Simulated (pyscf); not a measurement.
Elementary routes open to `[OH][AsH2]` + `[SiH2]` [singlet] in the gas phase (singlet surface):
A. `[OH][SiH2][AsH2]` (As–O broken; As–Si, O–Si formed)
B. `[O]=[AsH]` + `[SiH4]` (H–O, As–H broken; H–Si, H–Si formed)

Single points on ωB97X-D3(BJ)/def2-SVP structures (PySCF, gas phase). Correlated levels are frozen-core, on RHF or UHF. ΔMP2 is the change of the MP2 total energy from the triple- to the quadruple-zeta basis.

### Question
Rank the routes by free-energy barrier at 1200 K, lowest first, for CCSD(T)/def2-TZVPP + ΔMP2(QZVPP) energies (ideal gas, 1 atm, RRHO with modes under 100 cm⁻¹ raised to 100, one conformer, R ln 2 for chiral ones without a mode under 150 cm⁻¹).

### Answer
A (29.9 kcal/mol), B (47.3 kcal/mol)

Route A is the fastest of these, ahead of the next by 17.4 kcal/mol. The most stable products are those of A (ΔG = -48.5 kcal/mol), so kinetics and thermodynamics agree. At 298 K A is still the fastest. A: On the reactant side the descent ends in an adduct with a O–Si contact, 22.4 kcal/mol under the separated species and 2.7 kcal/mol under the saddle at ωB97X-D3(BJ)/def2-TZVP. B: On the reactant side the descent ends in a bound adduct, 15.2 kcal/mol under the separated species and 18.7 kcal/mol under the saddle at ωB97X-D3(BJ)/def2-TZVP. Only these routes are compared; each barrier is that of the saddle found, and lower ones may exist. The CCSD(T) − MP2 part came from the unnamed code, without density fitting, on the same reference. The frozen core leaves the outer d or s,p core shells of the metals and heavy elements correlated in the MP2 and CC values, and def2-TZVPP describes them poorly, which can shift differences by a few kcal/mol. Elements up to Kr have no core potential and no relativistic terms here.
